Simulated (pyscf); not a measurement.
Single points on ωB97X-D3(BJ)/def2-SVP structures (PySCF, gas phase).

Problem. Estimate by transition-state theory the rate constant of F–SnH: (SMILES [F][SnH]) [singlet] + H₂ (SMILES [H][H]) -> SnH₂ (SMILES [SnH2]) [singlet] + HF (SMILES F) (singlet surface; F–Sn, H–H broken, H–Sn, F–H formed) at 900 K, with ωB97M-D3(BJ)/def2-TZVP energies (ideal gas, 1 atm, RRHO with modes under 100 cm⁻¹ raised to 100, one conformer, R ln 2 for chiral ones without a mode under 150 cm⁻¹; no tunnelling).

Solution. The electronic barrier is 21.7 kcal/mol and the thermal terms add +26.6, so ΔG‡ = 48.3 kcal/mol. With k_BT/h = 1.88e+13 s⁻¹ and RT = 1.788 kcal/mol, and a volume of 1.23e-19 cm³ per molecule at 1 atm, k = 4.3e-18 cm³ molecule⁻¹ s⁻¹. Wigner's tunnelling factor for 1105i cm⁻¹ would be 1.13. A shift of 1 kcal/mol in the barrier changes k by a factor 1.7. On the product side the descent ends in a bound adduct, 8.6 kcal/mol under the separated species and 7.2 kcal/mol under the saddle at ωB97X-D3(BJ)/def2-TZVP. At the saddle there is also a short H–Sn contact that neither side keeps. This is the saddle that the search found; another between the same sides may lie lower. Elements past Kr carry the def2 core potentials, without spin-orbit coupling.
